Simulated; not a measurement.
Bond length: PBE against PBE0 for 6 species with F–Si bonds (Å; each level at its own relaxed geometries; where no basis is named, def2-TZVP; DFT functionals carry a dispersion term only where D3 is named).

```json
[
 {"species": "SiF4, singlet", "quantity": "mean F–Si bond", "PBE": "1.581"},
 {"species": "F2H2O2Si (SMILES O[Si](O)(F)F), singlet", "quantity": "mean F–Si bond", "PBE": "1.594"},
 {"species": "SiF(OH)3, singlet", "quantity": "mean F–Si bond", "PBE": "1.604"},
 {"species": "FHOSi2, bonds 1 F–Si, 1 H–Si, 2 O–Si (C1), singlet", "quantity": "mean F–Si bond", "PBE": "1.634"},
 {"species": "SiF2Cl2, singlet", "quantity": "mean F–Si bond", "PBE": "1.590"},
 {"species": "hexafluorodisilane (SMILES F[Si](F)(F)[Si](F)(F)F), singlet", "quantity": "mean F–Si bond", "PBE": "1.594"}
]
```

Task: In which direction, and by how much, should these PBE values differ from PBE0?

Result: Over these rows PBE lies above PBE0 in 6 and below it in 0. Mean signed difference +0.020 Å (median +0.019), mean absolute 0.020 Å. Range: +0.019 (SiF4, singlet) to +0.022 (FHOSi2, bonds 1 F–Si, 1 H–Si, 2 O–Si (C1), singlet); nearest: SiF4, singlet; F2H2O2Si (SMILES O[Si](O)(F)F), singlet; SiF(OH)3, singlet; SiF2Cl2, singlet; hexafluorodisilane (SMILES F[Si](F)(F)[Si](F)(F)F), singlet.

```csv
species,quantity,PBE,PBE0,PBE − PBE0
"SiF4, singlet",mean F–Si bond,1.581,1.562,+0.019
"F2H2O2Si (SMILES O[Si](O)(F)F), singlet",mean F–Si bond,1.594,1.575,+0.019
"SiF(OH)3, singlet",mean F–Si bond,1.604,1.585,+0.019
"SiF2Cl2, singlet",mean F–Si bond,1.590,1.571,+0.019
"hexafluorodisilane (SMILES F[Si](F)(F)[Si](F)(F)F), singlet",mean F–Si bond,1.594,1.574,+0.019
"FHOSi2, bonds 1 F–Si, 1 H–Si, 2 O–Si (C1), singlet",mean F–Si bond,1.634,1.611,+0.022
```

PBE0 is itself an approximate functional, so these are differences between two approximations. How the rows were picked: each rests on the lowest structure that PBE0 found for a species, here main-group singlets alone whose bonds of this kind lie within 0.06 Å of each other, and only if it has the bonds drawn (isomer and cluster sets apart). 6 such values of this class stand on points that pass the checks (modes over 15 cm⁻¹, clear bonding, no singlet with degenerate open orbitals and, where defined, T1 under 0.022 for singlets or 0.03 for open shells and <S²> within 0.1 of the pure value); species with a large T1 in CCSD(T) are not taken. For 6 of them PBE reaches like points (same bonds, angles within 12°, torsions within 30°, angle sums at three-coordinate atoms within 8°) that pass too. All of them are shown. Differences are taken before rounding.
